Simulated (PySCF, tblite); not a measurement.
# C₃H₆O₂, a complex of two parts: NMR shifts, interaction energy, spin-spin couplings and core binding energies, part 4 of 4

tblite 0.8.0 and PySCF 2.14.0. Atoms count from 0, parts from 1. The steps go on from the part before.

### Step 9. X-ray photoelectron lines: SCAN, X2C

What the job is given:

```
{"job": {"kind": "xps", "holes": 3}, "charge": 0, "multiplicity": 1, "parts": [{"atoms": "0-4", "charge": 0, "multiplicity": 1}, {"atoms": "5-10", "charge": 0, "multiplicity": 1}]}
O      0.928828    -0.477357     0.327388
C     -0.221140    -0.034197    -0.164144
O     -0.612037     1.099854    -0.112738
H      1.412807     0.269632     0.735599
H     -0.781088    -0.864285    -0.637827
C      1.991749     2.138264     1.910174
C      3.138673     1.818633     1.306729
H      1.785113     1.830212     2.938003
H      1.217258     2.715093     1.400074
H      3.913388     1.239874     1.815205
H      3.351353     2.137647     0.283456
```

Level: delta-SCF UKS SCAN, pcX-2 on the ionised atom, pcseg-1 elsewhere, spin-free X2C.

The program printed:

```text
ground state, core basis on atom 0 (O), 131 functions
  cycle   1  E = -268.21707890  |g| = 9.15e-01
  cycle   2  E = -267.78347577  |g| = 1.73e+00
  cycle   3  E = -268.34212271  |g| = 4.09e-01
  cycle   4  E = -268.37327678  |g| = 1.06e-01
  cycle   5  E = -268.37500969  |g| = 3.62e-02
  cycle   6  E = -268.37533128  |g| = 6.59e-03
  cycle   7  E = -268.37533998  |g| = 2.18e-03
  cycle   8  E = -268.37534079  |g| = 1.05e-03
  cycle   9  E = -268.37534150  |g| = 3.83e-04
  E(ground) = -268.38551878 Eh
hole in O 1s of atom 0
  cycle   1  E = -247.72236898  |g| = 2.22e+00
  cycle   2  E = -246.19323208  |g| = 2.73e+00
  cycle   3  E = -248.07251646  |g| = 1.03e+00
  cycle   4  E = -248.30397415  |g| = 7.64e-01
  cycle   5  E = -248.51458968  |g| = 1.81e-01
  cycle   6  E = -248.52974697  |g| = 6.15e-02
  cycle   7  E = -248.53168879  |g| = 1.46e-02
  cycle   8  E = -248.53175232  |g| = 9.21e-03
  cycle   9  E = -248.53179917  |g| = 1.92e-03
  cycle  10  E = -248.53180183  |g| = 5.81e-04
  cycle  11  E = -248.53180198  |g| = 2.73e-04
  E(ion) = -248.54266079 Eh   <S^2> = 0.7625   hole on atom = 1.000   binding energy = 539.952 eV
ground state, core basis on atom 1 (C), 131 functions
  cycle   1  E = -268.35200072  |g| = 8.24e-02
  cycle   2  E = -268.34968391  |g| = 1.26e-01
  cycle   3  E = -268.35238665  |g| = 3.76e-02
  cycle   4  E = -268.35253930  |g| = 2.61e-02
  cycle   5  E = -268.35266753  |g| = 1.10e-03
  cycle   6  E = -268.35266638  |g| = 3.24e-04
  E(ground) = -268.36499041 Eh
hole in C 1s of atom 1
  cycle   1  E = -256.97881405  |g| = 1.49e+00
  cycle   2  E = -254.93716780  |g| = 2.26e+00
  cycle   3  E = -257.24536515  |g| = 6.86e-01
  cycle   4  E = -257.35807015  |g| = 5.91e-01
  cycle   5  E = -257.41863393  |g| = 4.49e-01
  cycle   6  E = -257.50103831  |g| = 7.59e-02
  cycle   7  E = -257.27986281  |g| = 4.57e-01
  cycle   8  E = -257.29563179  |g| = 4.28e-01
  cycle   9  E = -257.29826968  |g| = 4.25e-01
  cycle  10  E = -257.29314127  |g| = 4.32e-01
  cycle  11  E = -257.50222554  |g| = 4.81e-02
  cycle  12  E = -257.28830580  |g| = 4.41e-01
  cycle  13  E = -257.28843554  |g| = 4.41e-01
  cycle  14  E = -257.29774502  |g| = 4.26e-01
  cycle  15  E = -257.30096527  |g| = 4.23e-01
  cycle  16  E = -257.29922446  |g| = 4.25e-01
  cycle  17  E = -257.50373629  |g| = 2.41e-02
  cycle  18  E = -257.29438428  |g| = 4.31e-01
  cycle  19  E = -257.29792078  |g| = 4.27e-01
  cycle  20  E = -257.29596946  |g| = 4.29e-01
  cycle  21  E = -257.29846327  |g| = 4.26e-01
  cycle  22  E = -257.29826965  |g| = 4.26e-01
  cycle  23  E = -257.30437035  |g| = 4.21e-01
  cycle  24  E = -257.30711489  |g| = 4.19e-01
  cycle  25  E = -257.30228946  |g| = 4.23e-01
  cycle  26  E = -257.30465622  |g| = 4.21e-01
  cycle  27  E = -257.29997276  |g| = 4.25e-01
  cycle  28  E = -254.23711512  |g| = 1.75e+00
  cycle  29  E = -257.41803800  |g| = 4.05e-01
  cycle  30  E = -257.47978273  |g| = 2.00e-01
  cycle  31  E = -257.48933369  |g| = 1.53e-01
  cycle  32  E = -257.49794122  |g| = 9.51e-02
  cycle  33  E = -257.29252327  |g| = 4.34e-01
  cycle  34  E = -257.29166694  |g| = 4.35e-01
  cycle  35  E = -257.29422676  |g| = 4.32e-01
  cycle  36  E = -257.29332200  |g| = 4.32e-01
  cycle  37  E = -257.29262875  |g| = 4.33e-01
  cycle  38  E = -257.29099790  |g| = 4.36e-01
  cycle  39  E = -257.28766973  |g| = 4.42e-01
  cycle  40  E = -257.50217761  |g| = 5.08e-02
  cycle  41  E = -257.28119921  |g| = 4.55e-01
  cycle  42  E = -257.50342388  |g| = 3.01e-02
  cycle  43  E = -257.50440821  |g| = 8.23e-03
  cycle  44  E = -257.47405646  |g| = 1.85e-01
  cycle  45  E = -257.32771354  |g| = 4.05e-01
  cycle  46  E = -257.39057037  |g| = 3.44e-01
  cycle  47  E = -257.40461720  |g| = 3.25e-01
  cycle  48  E = -257.48612220  |g| = 1.43e-01
  cycle  49  E = -257.49035895  |g| = 1.26e-01
  cycle  50  E = -257.49985698  |g| = 7.10e-02
hole again with damping 0.5
  cycle   1  E = -256.97881405  |g| = 1.49e+00
  cycle   2  E = -254.93716780  |g| = 2.26e+00
  cycle   3  E = -253.93334356  |g| = 1.90e+00
  cycle   4  E = -243.92463457  |g| = 3.35e+00
  cycle   5  E = -201.99258282  |g| = 6.48e+00
  cycle   6  E = -243.60496433  |g| = 3.75e+00
  cycle   7  E = -257.25636448  |g| = 7.23e-01
  cycle   8  E = -257.29492060  |g| = 6.94e-01
  cycle   9  E = -257.42456076  |g| = 4.38e-01
  cycle  10  E = -257.49394149  |g| = 1.48e-01
  cycle  11  E = -257.28498752  |g| = 4.52e-01
  cycle  12  E = -257.50082299  |g| = 6.67e-02
  cycle  13  E = -257.30460866  |g| = 4.20e-01
  cycle  14  E = -257.50064544  |g| = 6.59e-02
  cycle  15  E = -257.29833209  |g| = 4.26e-01
  cycle  16  E = -257.50342520  |g| = 3.01e-02
  cycle  17  E = -257.50412636  |g| = 1.89e-02
  cycle  18  E = -257.47896222  |g| = 1.68e-01
  cycle  19  E = -257.48126258  |g| = 1.61e-01
  cycle  20  E = -257.47518789  |g| = 1.81e-01
  cycle  21  E = -257.50354033  |g| = 3.11e-02
  cycle  22  E = -257.50442782  |g| = 4.49e-03
  cycle  23  E = -257.50427933  |g| = 1.34e-02
  cycle  24  E = -257.50439353  |g| = 7.97e-03
  cycle  25  E = -257.50430781  |g| = 1.21e-02
  cycle  26  E = -257.50445460  |g| = 7.88e-04
  cycle  27  E = -257.50445665  |g| = 4.98e-04
  E(ion) = -257.51550711 Eh   <S^2> = 0.8816   hole on atom = 1.000   binding energy = 295.229 eV
ground state, core basis on atom 5 (C), 131 functions
  cycle   1  E = -268.34720148  |g| = 6.01e-02
  cycle   2  E = -268.34689591  |g| = 4.48e-02
  cycle   3  E = -268.34694812  |g| = 4.12e-02
  cycle   4  E = -268.34732084  |g| = 1.12e-02
  cycle   5  E = -268.34734551  |g| = 1.83e-03
  cycle   6  E = -268.34734481  |g| = 7.60e-04
  cycle   7  E = -268.34734559  |g| = 1.58e-04
  E(ground) = -268.35988158 Eh
hole in C 1s of atom 5
  cycle   1  E = -257.08350516  |g| = 1.50e+00
  cycle   2  E = -254.98786314  |g| = 2.11e+00
  cycle   3  E = -257.14602457  |g| = 1.03e+00
  cycle   4  E = -257.56124320  |g| = 4.47e-01
  cycle   5  E = -257.61538874  |g| = 2.88e-01
  cycle   6  E = -257.64334511  |g| = 1.10e-01
  cycle   7  E = -257.64885004  |g| = 2.37e-02
  cycle   8  E = -257.64919963  |g| = 9.08e-03
  cycle   9  E = -257.64929617  |g| = 4.33e-03
  cycle  10  E = -257.64935448  |g| = 2.66e-03
  cycle  11  E = -257.64936981  |g| = 2.25e-03
  cycle  12  E = -257.64937606  |g| = 9.13e-04
  cycle  13  E = -257.64937862  |g| = 3.80e-04
  E(ion) = -257.66097774 Eh   <S^2> = 0.8181   hole on atom = 1.000   binding energy = 291.132 eV

== part 1 alone, relaxed ==
ground state, core basis on atom 0 (O), 83 functions
  cycle   1  E = -189.68382232  |g| = 8.69e-01
  cycle   2  E = -189.24931342  |g| = 1.71e+00
  cycle   3  E = -189.79034820  |g| = 3.86e-01
  cycle   4  E = -189.81718174  |g| = 9.66e-02
  cycle   5  E = -189.81874070  |g| = 2.21e-02
  cycle   6  E = -189.81885417  |g| = 5.71e-03
  cycle   7  E = -189.81886082  |g| = 9.07e-04
  cycle   8  E = -189.81886050  |g| = 1.29e-04
  E(ground) = -189.82407773 Eh
hole in O 1s of atom 0
  cycle   1  E = -169.15060557  |g| = 2.22e+00
  cycle   2  E = -168.23216580  |g| = 2.48e+00
  cycle   3  E = -169.51424478  |g| = 1.03e+00
  cycle   4  E = -169.79641105  |g| = 6.26e-01
  cycle   5  E = -169.94379066  |g| = 6.91e-02
  cycle   6  E = -169.94530922  |g| = 2.25e-02
  cycle   7  E = -169.94553087  |g| = 5.05e-03
  cycle   8  E = -169.94554343  |g| = 1.10e-03
  cycle   9  E = -169.94554558  |g| = 4.74e-04
  E(ion) = -169.95160312 Eh   <S^2> = 0.7630   hole on atom = 1.000   binding energy = 540.758 eV
ground state, core basis on atom 1 (C), 83 functions
  cycle   1  E = -189.79568285  |g| = 8.14e-02
  cycle   2  E = -189.79349303  |g| = 1.23e-01
  cycle   3  E = -189.79604242  |g| = 3.75e-02
  cycle   4  E = -189.79619740  |g| = 2.57e-02
  cycle   5  E = -189.79631902  |g| = 9.17e-04
  cycle   6  E = -189.79632049  |g| = 2.50e-04
  E(ground) = -189.80370295 Eh
hole in C 1s of atom 1
  cycle   1  E = -178.41358752  |g| = 1.49e+00
  cycle   2  E = -177.51431567  |g| = 2.06e+00
  cycle   3  E = -178.72357782  |g| = 7.38e-01
  cycle   4  E = -178.78377562  |g| = 5.91e-01
  cycle   5  E = -178.90224640  |g| = 2.71e-01
  cycle   6  E = -178.93143273  |g| = 3.44e-02
  cycle   7  E = -178.93194260  |g| = 7.88e-03
  cycle   8  E = -178.93201787  |g| = 3.67e-03
  cycle   9  E = -178.93206062  |g| = 2.88e-03
  cycle  10  E = -178.93209002  |g| = 9.18e-04
  cycle  11  E = -178.93209299  |g| = 3.49e-04
  E(ion) = -178.93795316 Eh   <S^2> = 0.7969   hole on atom = 1.000   binding energy = 295.672 eV

== part 2 alone, relaxed ==
ground state, core basis on atom 0 (C), 79 functions
  cycle   1  E = -78.54108722  |g| = 3.47e-01
  cycle   2  E = -78.52594636  |g| = 4.19e-01
  cycle   3  E = -78.57431701  |g| = 8.50e-03
  cycle   4  E = -78.57432482  |g| = 5.21e-03
  cycle   5  E = -78.57432545  |g| = 4.91e-03
  cycle   6  E = -78.57433139  |g| = 5.36e-04
  cycle   7  E = -78.57433155  |g| = 1.89e-05
  E(ground) = -78.57593527 Eh
hole in C 1s of atom 0
  cycle   1  E = -67.32899823  |g| = 1.50e+00
  cycle   2  E = -66.74434261  |g| = 1.75e+00
  cycle   3  E = -67.79020994  |g| = 4.65e-01
  cycle   4  E = -67.85490152  |g| = 2.49e-01
  cycle   5  E = -67.88910648  |g| = 3.43e-02
  cycle   6  E = -67.88967167  |g| = 7.02e-03
  cycle   7  E = -67.88973713  |g| = 3.19e-03
  cycle   8  E = -67.88976304  |g| = 2.00e-03
  cycle   9  E = -67.88977476  |g| = 7.44e-04
  cycle  10  E = -67.88977685  |g| = 3.58e-04
  E(ion) = -67.89094367 Eh   <S^2> = 0.7952   hole on atom = 1.000   binding energy = 290.753 eV
```

It took 54 s on 1 thread of Intel Xeon Platinum 8259CL at 2.50GHz, shared host; peak memory 0.49 GiB.

The holes in one table. −ε is the ground-state orbital energy:

| hole | stands for | environment | ΔSCF (eV) | −ε (eV) | ⟨S²⟩ |
| --- | --- | --- | --- | --- | --- |
| O1s on O0 | O0 | oxygen bonded to C, H | 539.95 | 518.0 | 0.762 |
| C1s on C1 | C1 | carbon bonded to 2 O, H | 295.23 (doubtful) | 277.1 | 0.882 |
| C1s on C5 | C5 | carbon bonded to C, 2 H | 291.13 | 274.2 | 0.818 |

Doubtful: the ion did not converge, its hole moved, or its ⟨S²⟩ is well above 0.75.

Against the parts alone, each relaxed by itself:

| hole | alone (eV) | in the cluster | change (eV) |
| --- | --- | --- | --- |
| O1s on O0 | 540.76 | 539.95 | -0.81 |
| C1s on C5 | 290.75 | 291.13 | +0.38 |

### Step 10. Comparing the runs

Energies in kcal/mol, with wall time:

| run | counterpoise | BSSE | electrostatic | Pauli | orbital | dispersion | correlation | time |
| --- | --- | --- | --- | --- | --- | --- | --- | --- |
| wB97M-D3(BJ)/def2-TZVPD | -4.59 | 0.11 | -6.59 | 7.35 | -3.82 | -1.64 | – | 93 s |
| PBE0-D3(BJ)/def2-TZVPD | -4.96 | 0.10 | -6.48 | 6.83 | -4.20 | -1.21 | – | 43 s |
| MP2/def2-TZVPD | -3.99 | 0.81 | -7.13 | 8.82 | -3.35 | – | -3.15 | 15 s |

### Step 11. Outcome

This closing draws on all 4 parts.

| quantity | value |
| --- | --- |
| binding energy (GFN2-xTB) | -3.51 kcal/mol |
| point group | C1 |
| rotational constants (main isotopes) | 8.92, 2.21, 1.90 GHz |
| shieldings of C, H (PBE0/pcSseg-2) | C1 14.8, C5 40.9, C6 46.1, H3 22.9, H4 23.4, H8 24.7, H7 25.0, H10 25.1 ppm and more |
| largest proton shift on binding | H3, +2.44 ppm |
| interaction energy, counterpoise (wB97M-D3(BJ)/def2-TZVPD) | -4.59 kcal/mol |
| superposition error | 0.11 kcal/mol |
| binding energy (with deformation) | -4.34 kcal/mol |
| largest coupling of the table (B3LYP/pcJ-1) | ¹J(C,H) C1–H4, 225.9 Hz |
| O1s binding energies, SCAN/pcX-2 (standing for 1 of 2 atoms) | O0 539.95 eV |
| C1s binding energies, SCAN/pcX-2 (standing for 1 of 3 atoms) | C5 291.13 eV |
| range of the interaction energy over the runs of this table | -4.96 to -3.99 kcal/mol |

**Reading.** In the structure that the search hands on, at its xTB geometry, the leading contact, judged by the atoms' radii, is H3···C5 (inside the van der Waals sum, 2.20 Å). A later relaxation moves these distances. At PBE0/pcSseg-2: The widest tensor belongs to O2: span 631 ppm, with a paramagnetic part of -503 ppm. On binding (GIAO PBE0/pcSseg-2 NMR shielding, non-relativistic, gas phase), H3 moves most among the protons, 2.44 ppm downfield. Of the attraction, electrostatic 55 %, orbital 32 %, dispersion 14 %; Pauli repulsion takes back 7.35 kcal/mol. Of the pairs tabulated at B3LYP/pcJ-1, C1–H4 couples most strongly (225.9 Hz; Fermi contact 225.0 Hz). Binding moves the O1s level of O0 by -0.81 eV. The interaction energy runs from -4.96 (PBE0-D3(BJ)/def2-TZVPD) to -3.99 kcal/mol (MP2/def2-TZVPD).
